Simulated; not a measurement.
Trial structure: BCl3, multiplicity 3.

```xyz
4

B     -0.0218    -0.0216    -0.0047
Cl     1.6346    -0.2222    -0.4293
Cl    -0.5861    -0.6922     1.4497
Cl    -1.0268     0.9360    -1.0156
```
Charge 0, spin multiplicity 3.

Task: Describe the outcome of relaxing it with PBE/def2-TZVP, unrestricted.

Result: After 10 energy evaluations the energy has fallen by 16.4 kcal/mol and the intended bonds are there, in a shape that is pyramidal, angles summing to 328°. The end point (C3v): minimum.

Final geometry:
Bonds (Å): B1–Cl2 1.838, B1–Cl3 1.838, B1–Cl4 1.838; angles (°): Cl2–B1–Cl3 109.3, Cl2–B1–Cl4 109.2, Cl3–B1–Cl4 109.4.

At this level the state lies 103.0 kcal/mol above the end found at multiplicity 1. At the end point <S²> = 2.00. Bonds are judged by distance (1.2 times the sum of covalent radii, 1.32 for bridging hydrogen, 1.5 where pieces are held stiffly; atoms across a flat four-ring of two O, N, S or halogen bridges, and doubly bridged s-block atoms, are not joined).
